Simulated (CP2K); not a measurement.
# [NO2]+ (SMILES O=[N+]=O) at TPSS-D2/TZVP-MOLOPT-GTH (core potential, ngrids 5), part 2 of 2

CP2K 2026.2. Earlier steps stand in the parts before.

## Step 3: The distorted shape

Contents of run.inp:

```
&GLOBAL
  PROJECT run
  RUN_TYPE ENERGY
  PRINT_LEVEL MEDIUM
&END GLOBAL

&FORCE_EVAL
  METHOD Quickstep
  &DFT
    BASIS_SET_FILE_NAME BASIS_MOLOPT
    POTENTIAL_FILE_NAME POTENTIAL_UZH
    CHARGE 1
    MULTIPLICITY 1
    &QS
      METHOD GPW
      EPS_DEFAULT 1.0E-10
    &END QS
    &MGRID
      CUTOFF 650
      REL_CUTOFF 50
      NGRIDS 5
    &END MGRID
    &POISSON
      PERIODIC NONE
      POISSON_SOLVER MULTIPOLE
    &END POISSON
    &SCF
      SCF_GUESS ATOMIC
      EPS_SCF 1.0E-06
      MAX_SCF 40
      &OT ON
        MINIMIZER CG
        PRECONDITIONER FULL_ALL
      &END OT
      &OUTER_SCF
        EPS_SCF 1.0E-06
        MAX_SCF 10
      &END OUTER_SCF
    &END SCF
    &XC
      &XC_FUNCTIONAL TPSS
      &END XC_FUNCTIONAL
      &VDW_POTENTIAL
        POTENTIAL_TYPE PAIR_POTENTIAL
        &PAIR_POTENTIAL
          TYPE DFTD2
          REFERENCE_FUNCTIONAL TPSS
          R_CUTOFF 15
        &END PAIR_POTENTIAL
      &END VDW_POTENTIAL
    &END XC
    &PRINT
      &MOMENTS
        PERIODIC F
        REFERENCE COM
        MAX_MOMENT 1
      &END MOMENTS
      &MO_CUBES
        NLUMO 1
        NHOMO -1
        WRITE_CUBE F
      &END MO_CUBES
      &HIRSHFELD OFF
      &END HIRSHFELD
    &END PRINT
  &END DFT
  &SUBSYS
    &CELL
      ABC [angstrom] 8.2 8.9 7.4
      PERIODIC NONE
    &END CELL
    &COORD
      SCALED T
      O    0.42698280   0.60509831   0.47445405
      N    0.49634732   0.49848438   0.49538878
      O    0.57301720   0.39490169   0.52554595
    &END COORD
    &KIND O
      BASIS_SET TZVP-MOLOPT-GTH-q6
      POTENTIAL GTH-SCAN-q6
    &END KIND
    &KIND N
      BASIS_SET TZVP-MOLOPT-GTH-q5
      POTENTIAL GTH-SCAN-q5
    &END KIND
  &END SUBSYS
&END FORCE_EVAL
```

Started as:

```sh
$ OMP_NUM_THREADS=1 cp2k.psmp -i run.inp -o run.out
```

What it wrote:

```text
CP2K| version string:                                       CP2K version 2026.2
 CP2K| Input file name                                                   run.inp

 GLOBAL| Basis set file name                                        BASIS_MOLOPT
 GLOBAL| Potential file name                                       POTENTIAL_UZH
 GLOBAL| Coordinate file name                                      __STD_INPUT__
 GLOBAL| Method name                                                        CP2K
 GLOBAL| Project name                                                        run
 GLOBAL| Run type                                                         ENERGY
 GLOBAL| FFT library                                                       FFTW3
 GLOBAL| Diagonalization library                                       ScaLAPACK
 GLOBAL| Global print level                                               MEDIUM
 GLOBAL| Total number of message passing processes                             1
 GLOBAL| Number of threads for this process                                    1
 GLOBAL| CPU model name                          Intel(R) Xeon(R) Platinum 8488C

 CELL| Volume [angstrom^3]:                                           540.052000
 CELL| Vector a [angstrom]:       8.200     0.000     0.000   |a| =     8.200000
 CELL| Vector b [angstrom]:       0.000     8.900     0.000   |b| =     8.900000
 CELL| Vector c [angstrom]:       0.000     0.000     7.400   |c| =     7.400000
 CELL| Angle (b,c), alpha [degree]:                                    90.000000
 CELL| Angle (a,c), beta  [degree]:                                    90.000000
 CELL| Angle (a,b), gamma [degree]:                                    90.000000
 CELL| Numerically orthorhombic:                                             YES
 CELL| Periodicity                                                          NONE

 GENERATE|  Preliminary Number of Bonds generated:                             0
 GENERATE|  Achieved consistency in connectivity generation.

 PW_GRID| Information for grid number                                          1
 PW_GRID| Cutoff [a.u.]                                                     40.2
 PW_GRID| spherical cutoff:                                                   NO
 PW_GRID|   Bounds   1              0      49                Points:          50
 PW_GRID|   Bounds   2              0      49                Points:          50
 PW_GRID|   Bounds   3              0      49                Points:          50
 PW_GRID| Volume element (a.u.^3)  0.2916E-01     Volume (a.u.^3)      3644.4516
 PW_GRID| Grid span                                                    HALFSPACE

 DFT| Spin restricted Kohn-Sham (RKS) calculation                            RKS
 DFT| Multiplicity                                                             1
 DFT| Number of spin states                                                    1
 DFT| Charge                                                                   1
 DFT| Self-interaction correction (SIC)                                       NO
 DFT| Cutoffs: density                                              1.000000E-10
 DFT|          gradient                                             1.000000E-10
 DFT|          tau                                                  1.000000E-10
 DFT|          cutoff_smoothing_range                               0.000000E+00
 DFT| XC density smoothing                                                  NONE
 DFT| XC derivatives                                                          PW

 FUNCTIONAL| TPSS:

 vdW POTENTIAL|                                                   Pair Potential
 vdW POTENTIAL|                   DFT-D2
 vdW POTENTIAL|                   Cutoff Radius [Bohr]:                    28.35
 vdW POTENTIAL|                   Scaling Factor:                         1.0000
 vdW POTENTIAL|                   Exp Prefactor for Damping:                20.0
 vdW PARAMETER|  Atom=O    C6[J*nm^6*mol^-1]=  0.7000         r(vdW)[A]=  1.3420
 vdW PARAMETER|  Atom=N    C6[J*nm^6*mol^-1]=  1.2300         r(vdW)[A]=  1.3970

 QS| Method:                                                                 GPW
 QS| Density plane wave grid type                        NON-SPHERICAL FULLSPACE
 QS| Number of grid levels:                                                    5
 QS| Density cutoff [a.u.]:                                                325.0
 QS| Multi grid cutoff [a.u.]: 1) grid level                               325.0
 QS|                           2) grid level                               108.3
 QS|                           3) grid level                                36.1
 QS|                           4) grid level                                12.0
 QS|                           5) grid level                                 4.0
 QS| Grid level progression factor:                                          3.0
 QS| Relative density cutoff [a.u.]:                                        25.0
 QS| Interaction thresholds: eps_pgf_orb:                                1.0E-05
 QS|                         eps_filter_matrix:                          0.0E+00
 QS|                         eps_core_charge:                            1.0E-12
 QS|                         eps_rho_gspace:                             1.0E-10
 QS|                         eps_rho_rspace:                             1.0E-10
 QS|                         eps_gvg_rspace:                             1.0E-05
 QS|                         eps_ppl:                                    1.0E-02
 QS|                         eps_ppnl:                                   1.0E-07

 ATOMIC KIND INFORMATION

[... 161 lines left out ...]
 Energy components [Hartree]           Total Energy ::          -15.639982603286
[... 1 line left out ...]
                                     Kinetic Energy ::           11.773896073809
[... 2 lines left out ...]
                                        Core Energy ::          -26.117385594897
[... 1 line left out ...]
                                     Coulomb Energy ::           13.629887126682
[... 1 line left out ...]
                       Local Pseudopotential Energy ::          -39.218786270574
[... 22 lines left out ...]
                  Iteration          Convergence                     Energy [au]
[... 9 lines left out ...]
                                        Band Energy ::           -2.051430865477
[... 1 line left out ...]
                                   Potential Energy ::          -16.333281031392
[... 2 lines left out ...]
                                          XC Energy ::           -2.163781202973
[... 1 line left out ...]
                       Total Pseudopotential Energy ::          -22.368879303643
[... 1 line left out ...]
                    Nonlocal Pseudopotential Energy ::            0.937767222052
[... 33 lines left out ...]
  Decoupling Energy:                                               0.1056281660
[... 3 lines left out ...]
  Decoupling Energy:                                               0.1065235345
[... 3 lines left out ...]
  Decoupling Energy:                                               0.1038581359
[... 3 lines left out ...]
  Decoupling Energy:                                               0.1045253772
[... 3 lines left out ...]
  Decoupling Energy:                                               0.1043038887
[... 3 lines left out ...]
  Decoupling Energy:                                               0.1039788584
[... 3 lines left out ...]
  Decoupling Energy:                                               0.1040748409
[... 3 lines left out ...]
  Decoupling Energy:                                               0.1045803601
[... 3 lines left out ...]
  Decoupling Energy:                                               0.1045249478
[... 3 lines left out ...]
  Decoupling Energy:                                               0.1044698192
[... 3 lines left out ...]
  Decoupling Energy:                                               0.1044256001
[... 3 lines left out ...]
  Decoupling Energy:                                               0.1044119087
[... 3 lines left out ...]
  Decoupling Energy:                                               0.1043955915
[... 3 lines left out ...]
  Decoupling Energy:                                               0.1044248088
[... 3 lines left out ...]
  Decoupling Energy:                                               0.1044164162
[... 3 lines left out ...]
  Decoupling Energy:                                               0.1044261216
[... 3 lines left out ...]
  Decoupling Energy:                                               0.1044262220
[... 3 lines left out ...]
  Decoupling Energy:                                               0.1044200938
[... 3 lines left out ...]
  Decoupling Energy:                                               0.1044142073
[... 3 lines left out ...]
  Decoupling Energy:                                               0.1044162294
[... 3 lines left out ...]
  Decoupling Energy:                                               0.1044159440
[... 3 lines left out ...]
  Decoupling Energy:                                               0.1044168485
[... 3 lines left out ...]
  Decoupling Energy:                                               0.1044171608
[... 3 lines left out ...]
  Decoupling Energy:                                               0.1044173033
[... 3 lines left out ...]
  Decoupling Energy:                                               0.1044170780
[... 3 lines left out ...]
  Decoupling Energy:                                               0.1044171487
[... 1 line left out ...]
  Decoupling Energy:                                               0.1044171056
     - OT LS       0.82E-01    1.1                      -41.4920167484
  Decoupling Energy:                                               0.1044171144
    27 OT CG       0.82E-01    2.1     0.00000564       -41.4920167485 -1.15E-09
  Decoupling Energy:                                               0.1044171116
     - OT LS       0.87E-01    1.0                      -41.4920167490
  Decoupling Energy:                                               0.1044171115
    28 OT CG       0.87E-01    2.2     0.00000371       -41.4920167491 -5.71E-10
  Decoupling Energy:                                               0.1044170979
     - OT LS       0.88E-01    1.3                      -41.4920167493
  Decoupling Energy:                                               0.1044170978
    29 OT CG       0.88E-01    2.4     0.00000303       -41.4920167493 -2.50E-10
  Decoupling Energy:                                               0.1044171269
     - OT LS       0.57E-01    1.1                      -41.4920167494
  Decoupling Energy:                                               0.1044171166
    30 OT CG       0.57E-01    2.3     0.00000174       -41.4920167494 -1.08E-10
  Decoupling Energy:                                               0.1044171107
     - OT LS       0.12E+00    1.0                      -41.4920167495
  Decoupling Energy:                                               0.1044171044
    31 OT CG       0.12E+00    2.0     0.00000128       -41.4920167495 -7.05E-11
  Decoupling Energy:                                               0.1044171187
     - OT LS       0.11E+00    1.1                      -41.4920167495
  Decoupling Energy:                                               0.1044171181
    32 OT CG       0.11E+00    2.1     0.00000116       -41.4920167495 -3.12E-11
  Decoupling Energy:                                               0.1044171152
     - OT LS       0.93E-01    1.1                      -41.4920167495
  Decoupling Energy:                                               0.1044171157
    33 OT CG       0.93E-01    2.2     0.00000081       -41.4920167495 -2.48E-11

  *** SCF run converged in    33 steps ***

  Electronic density on regular grids:        -15.9999999999        0.0000000001
  Core density on regular grids:               16.9999999996       -0.0000000004
  Total charge density on r-space grids:        0.9999999997
  Total charge density g-space grids:           0.9999999997

  Overlap energy of the core charge distribution:               0.00000031888918
  Self energy of the core charge distribution:               -109.27648447497957
  Core Hamiltonian energy:                                     30.35180653917301
  Hartree energy:                                              46.47281937388350
  Exchange-correlation energy:                                 -9.04007683532583
  Dispersion energy:                                           -0.00008167117520

  Total energy:                                               -41.49201674953490

  outer SCF iter =    1 RMS gradient =   0.81E-06 energy =        -41.4920167495
  outer SCF loop converged in   1 iterations or   65 steps

 !-----------------------------------------------------------------------------!
                     Mulliken Population Analysis

 #  Atom  Element  Kind  Atomic population                           Net charge
       1     O        1          5.677431                              0.322569
       2     N        2          4.616984                              0.383016
       3     O        1          5.705585                              0.294415
 # Total charge                             16.000000                  1.000000

 !-----------------------------------------------------------------------------!

 ELECTRIC/MAGNETIC MOMENTS
  Reference Point [Bohr]              7.73064456      8.40152051      6.97235433
  Charges
    Electronic=    -16.00000000    Core=    17.00000000    Total=     1.00000000
  Dipoles are based on the traditional operator.
  Dipole moment [Debye]
    X= -0.7528391E-01 Y=  0.4378579E-01 Z= -0.5422120E-01  Total=      0.1025905

  Eigenvalues of the occupied subspace spin            1
 ---------------------------------------------
      -1.62185972     -1.51997140     -0.94565999     -0.92444793
      -0.92409474     -0.88298179     -0.72101898     -0.72072344
 Fermi Energy [eV] :  -19.611882

  Using OT eigensolver for additional unoccupied orbitals spin            1
  Lowest Eigenvalues of the unoccupied subspace spin            1
 -----------------------------------------------------
 OT| Eigensolver reached convergence in 205 iterations
      -0.45324499

 HOMO - LUMO gap [eV] :    7.278459

 ENERGY| Total FORCE_EVAL ( QS ) energy [hartree]            -41.492016749534905

 MEMORY| Estimated peak process memory [MiB]                                 979

 -------------------------------------------------------------------------------
 ----                             MULTIGRID INFO                            ----
 -------------------------------------------------------------------------------
 count for grid        1:          20811          cutoff [a.u.]          325.00
 count for grid        2:          12179          cutoff [a.u.]          108.33
 count for grid        3:           7960          cutoff [a.u.]           36.11
 count for grid        4:           5738          cutoff [a.u.]           12.04
 count for grid        5:           2110          cutoff [a.u.]            4.01
 total gridlevel count  :          48798

 -------------------------------------------------------------------------------
 -                                                                             -
 -                                T I M I N G                                  -
 -                                                                             -
 -------------------------------------------------------------------------------
 SUBROUTINE                       CALLS  ASD         SELF TIME        TOTAL TIME
                                MAXIMUM       AVERAGE  MAXIMUM  AVERAGE  MAXIMUM
 CP2K                                 1  1.0    0.134    0.134  107.747  107.747
 qs_energies                          1  2.0    0.000    0.000  107.159  107.159
 scf_env_do_scf                       1  3.0    0.000    0.000  105.714  105.714
 scf_env_do_scf_inner_loop           65  4.0    0.005    0.005  103.707  103.707
 qs_ks_update_qs_env                 66  5.0    0.001    0.001   77.705   77.705
 rebuild_ks_matrix                   65  6.0    0.000    0.000   77.700   77.700
 qs_ks_build_kohn_sham_matrix        65  7.0    0.011    0.011   77.700   77.700
 qs_vxc_create                       65  8.0    0.002    0.002   59.554   59.554
 fft_wrap_pw1pw2                   1483  9.5    0.026    0.026   56.112   56.112
 fft_wrap_pw1pw2_330                691 11.2    6.522    6.522   53.887   53.887
 xc_rho_set_and_dset_create          65 10.0    0.609    0.609   44.840   44.840
 xc_vxc_pw_create                    33  9.0    0.456    0.456   41.207   41.207
 qs_rho_update_rho_low               66  5.0    0.001    0.001   28.221   28.221
 calculate_rho_elec                 132  6.0    0.742    0.742   28.220   28.220
 xc_pw_derive                       294 11.0    0.005    0.005   27.307   27.307
 -------------------------------------------------------------------------------

 -------------------------------------------------------------------------------
```

Wall time 1.8 min (1 thread of Intel Xeon Platinum 8488C (Sapphire Rapids), shared host); peak memory 0.99 GiB.

## Step 4: Outcome

What follows sums up all 2 parts.

At TPSS-D2/TZVP-MOLOPT-GTH (core potential, ngrids 5):

| quantity | value |
| --- | --- |
| first shape: total energy | -41.49066 Eh |
| first shape: HOMO energy | -19.69 eV |
| first shape: LUMO energy | -11.96 eV |
| first shape: HOMO–LUMO gap | 7.73 eV |
| first shape: dispersion energy | -0.19 kJ/mol |
| distorted shape: total energy | -41.49202 Eh |
| distorted shape: HOMO energy | -19.61 eV |
| distorted shape: LUMO energy | -12.33 eV |
| distorted shape: HOMO–LUMO gap | 7.28 eV |
| distorted shape: dispersion energy | -0.21 kJ/mol |
| energy change with the atoms displaced | -0.037 eV |

In words: With the atoms displaced the energy falls by 0.04 eV (0.8 kcal/mol). The first shape isn't relaxed at this level, so the change isn't measured from a minimum.
